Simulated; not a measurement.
A first try at a short molecular-dynamics run of C2H2F2, SMILES FC=CF, using the Python package of the program (0.2.0).

Script `md.py`:
```python
"""A short Born-Oppenheimer trajectory of C2H2F2."""

import dft as az
import numpy as np

molecule = (
    az.Crystal.molecule()
    .atom("F", [-0.2025, -0.823, -1.507])
    .atom("C", [0.4259, -0.1324, -0.5315])
    .atom("C", [-0.2448, 0.2313, 0.6232])
    .atom("F", [-1.5456, -0.0699, 0.8048])
    .atom("H", [1.4128, 0.0394, -0.7417])
    .atom("H", [0.1891, 0.7635, 1.4324])
)

calculation = molecule.calculation()
calculation = calculation.basis(gaussian="def2-SVP")
calculation = calculation.functional("blyp")
calculation = calculation.charge(0.5)
symbols = [site.symbol for site in molecule.cartesian_sites]
start = np.array([site.position_ang for site in molecule.cartesian_sites], dtype=float)
r = calculation.relax(force_tolerance=0.02, max_steps=30).run().report
end = np.array(r["positions_ang"])
minimum = az.Crystal.molecule()
for symbol, place in zip(symbols, end):
    minimum = minimum.atom(symbol, place.tolist())

# dynamics from the relaxed geometry
calculation = minimum.calculation()
calculation = calculation.basis(gaussian="def2-SVP")
calculation = calculation.functional("blyp")
calculation = calculation.charge(0.5)
calculation = calculation.md("nve", timestep=0.5, steps=40, temperature=200, initial_velocities="maxwell_boltzmann", seed=30)
frames = []
res = calculation.session().plan().execute(on_event=lambda e: frames.append(e["data"]) if e["event"] == "md_step" else None)
print("t (fs)   E_pot (eV)      E_kin (eV)   T (K)   d(0-1) (A)")
for f in frames[::3]:
    xyz = np.array(f["positions_ang"])
    print(f"{f['time_fs']:6.2f} {f['lagrangian_ev']:14.5f} {f['e_kin_ev']:10.5f} {f['temperature_k']:8.1f} {np.linalg.norm(xyz[0] - xyz[1]):9.4f}")
kept = np.array([f["conserved_ev"] for f in frames])
print(f"conserved energy moves by at most {1000 * np.ptp(kept):.3f} meV")
```

```console
$ python md.py
Traceback (most recent call last):
  File "md.py", line 22, in <module>
    r = calculation.relax(force_tolerance=0.02, max_steps=30).run().report
        ~~~~~~~~~~~~~~~~~~~~~~~~~~~~~~~~~~~~~~~~~~~~~~~~~~~~~~~~~^^
  ...
dft.RefusalError: invalid value for `total_charge`: a molecule in open space takes a whole number
```
(Library frames cut from the traceback.)

Find the fault and give the corrected script.

The fault: a molecule's charge must be whole. The cap on steps that the faulty run carried goes too. The correction:

```diff
--- before
+++ after
@@ -18,6 +18,5 @@
 calculation = calculation.functional("blyp")
-calculation = calculation.charge(0.5)
 symbols = [site.symbol for site in molecule.cartesian_sites]
 start = np.array([site.position_ang for site in molecule.cartesian_sites], dtype=float)
-r = calculation.relax(force_tolerance=0.02, max_steps=30).run().report
+r = calculation.relax(force_tolerance=0.02).run().report
 end = np.array(r["positions_ang"])
@@ -31,3 +30,2 @@
 calculation = calculation.functional("blyp")
-calculation = calculation.charge(0.5)
 calculation = calculation.md("nve", timestep=0.5, steps=40, temperature=200, initial_velocities="maxwell_boltzmann", seed=30)
```

With that change:

```console
$ python md.py
t (fs)   E_pot (eV)      E_kin (eV)   T (K)   d(0-1) (A)
  0.00    -7531.85834    0.10341    200.0    1.3474
  1.50    -7531.84360    0.08889    171.9    1.3430
  3.00    -7531.82437    0.06980    135.0    1.3390
  4.50    -7531.81787    0.06312    122.1    1.3356
  6.00    -7531.80681    0.05216    100.9    1.3330
  7.50    -7531.80019    0.04567     88.3    1.3317
  9.00    -7531.81376    0.05910    114.3    1.3319
 10.50    -7531.82971    0.07486    144.8    1.3339
 12.00    -7531.82551    0.07080    136.9    1.3376
 13.50    -7531.81631    0.06171    119.3    1.3428
 15.00    -7531.81447    0.05972    115.5    1.3491
 16.50    -7531.80498    0.05029     97.3    1.3556
 18.00    -7531.79429    0.03974     76.9    1.3615
 19.50    -7531.79944    0.04482     86.7    1.3659
conserved energy moves by at most 0.414 meV
```

Total energies depend on the basis set; only differences at equal settings carry meaning. The trajectory is only some femtoseconds long, so its temperature is not equilibrated; where the script doesn't relax first, it starts from a rough generated geometry. The temperature counts the internal degrees of freedom alone. Hardware and time: 60 s on 1 thread of Arm Neoverse V1 (shared host), peak memory 0.19 GiB.
